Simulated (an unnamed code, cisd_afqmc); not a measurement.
System: NH₂, charge 0, doublet. NH2 (SMILES [NH2], doublet).
B3LYP-D3(BJ)/def2-TZVP minimum from the unnamed code:
```xyz
3

N      0.0046     0.0019     0.1418
H     -0.0276     0.7996    -0.5065
H     -0.0044    -0.8126    -0.4860
```
Charge 0, spin multiplicity 2.

Atomisation energy term by term, kcal/mol (programs: unnamed code, cisd_afqmc). Open shells are spin-unrestricted; no spin-orbit coupling. Correlated methods leave the cores frozen. Rows without X2C or -DK are non-relativistic. AFQMC/CISD: phaseless, guided by CISD from CCSD amplitudes; bars are statistical, one sigma. Outlying blocks are dropped, and bars are widened where a walk drifts. Over all cases where full CI ran beside it in this data, AFQMC minus full CI had a median of +0.1 mEh and passed +0.4 mEh in a tenth of the cases. CBS(X,Y): correlation extrapolated as X^-3, Hartree-Fock from the larger set (Q,5: extrapolated as (X+1)exp(-9√X)). A bracket is a step between two methods taken in the basis named. '+ core + X2C': CCSD(T) terms for core correlation (cc-pwCVTZ) and scalar relativity (cc-pVTZ-DK). Full CI freezes restricted core orbitals, also for open shells; the composite that ends in it estimates full CI at the basis-set limit. For partners of very few electrons the exact lower level stands in for a higher one.

```json
[
 {"term": "Hartree-Fock", "basis": "CBS(cc-pVQZ,cc-pV5Z)", "kcal/mol": "117.61"},
 {"term": "CCSD correlation", "basis": "CBS(cc-pVQZ,cc-pV5Z)", "kcal/mol": "62.03"},
 {"term": "(T)", "basis": "CBS(cc-pVQZ,cc-pV5Z)", "kcal/mol": "2.52"},
 {"term": "CCSDT(Q) - CCSD(T)", "basis": "cc-pVQZ", "kcal/mol": "0.15"},
 {"term": "FCI - CCSDT(Q)", "basis": "cc-pVDZ", "kcal/mol": "0.07"},
 {"term": "core correlation", "basis": "cc-pwCVTZ", "kcal/mol": "0.38"},
 {"term": "scalar relativity", "basis": "X2C, cc-pVTZ-DK", "kcal/mol": "-0.16"},
 {"term": "minus zero-point energy", "basis": "B3LYP-D3(BJ)/def2-TZVP, harmonic", "kcal/mol": "-11.86"},
 {"term": "sum: D0", "basis": "", "kcal/mol": "170.7"}
]
```

The step beyond CCSD(T) by other levels: FCI in cc-pVDZ 0.31; CCSDTQ in cc-pVDZ 0.25; AFQMC/CISD in cc-pVDZ 0.27 ± 0.12; CCSDT(Q) in cc-pVDZ 0.25; AFQMC/CISD in cc-pVTZ 0.11 ± 0.05; CCSDT(Q) in cc-pVTZ 0.16; AFQMC/CISD in cc-pVQZ 0.08 ± 0.07 kcal/mol.
